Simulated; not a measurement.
Ideal-gas functions of `O[BH][AlH2]` at 400 K and 1 bar, from a frequency run at PBE0-D4/def2-TZVP.

Molar mass 57.83 g/mol, point group Cs (symmetry number 1), electronic degeneracy 1, moments of inertia 12.693, 120.595, 125.851 u Å². Harmonic wavenumbers (cm⁻¹, unscaled): 105, 191, 321, 485, 597, 608, 784, 881, 991, 1186, 1330, 1888, 1890, 2483, 3833.

Use S(trans) = R[1.5 ln M + 2.5 ln T − 1.1517]; rotational temperatures θ = 24.2544 K / I; S(rot) = R[ln(√π/σ · √(T³/θAθBθC)) + 1.5]; for each mode x = 1.438777 ν̃/T, S = R[x/(eˣ − 1) − ln(1 − e⁻ˣ)] and H = RT x/(eˣ − 1); 1 cm⁻¹ = 0.0119627 kJ/mol; R = 8.31446 J/(mol·K).

Task: By hand: the entropy, in J/(mol·K).

Result: Translation 165.6. Rotation: θ = 1.9108, 0.2011, 0.1927 K, giving 102.8. Vibration, mode by mode: 16.46, 11.60, 7.57, 4.67, 3.39, 3.29, 2.00, 1.51, 1.10, 0.62, 0.41, 0.07, 0.07, 0.01, 0.00, in all 52.8. Electronic 0.0. Sum 321.2 J/(mol·K).

Task: By hand: H − E and G − E in kJ/mol, counted from the electronic energy.

Result: Zero-point energy ½ × 17573 × 0.0119627 = 105.1; thermal vibration 11.7; translation, rotation and pV give 4 RT = 13.3. H − E = 130.1 kJ/mol, and G − E = 130.1 − 400 × 321.2/1000 = 1.6 kJ/mol.

Vibration gives 16 % of the entropy, 16.5 J/(mol·K) of it from the mode under 150 cm⁻¹: soft modes count most, and the harmonic formula is weakest for them. The sum counts one conformer and one mirror image; others add a mixing term.

Wall-clock times of runs on this molecule (7 atoms): PBE0-D4/def2-TZVP relaxation, 6 s; PBE0-D4/def2-TZVP vibrational analysis, 17 s. They ran on 2 threads of AMD EPYC 9R45. The hosts were shared, so the times are rough. The program was a development build.
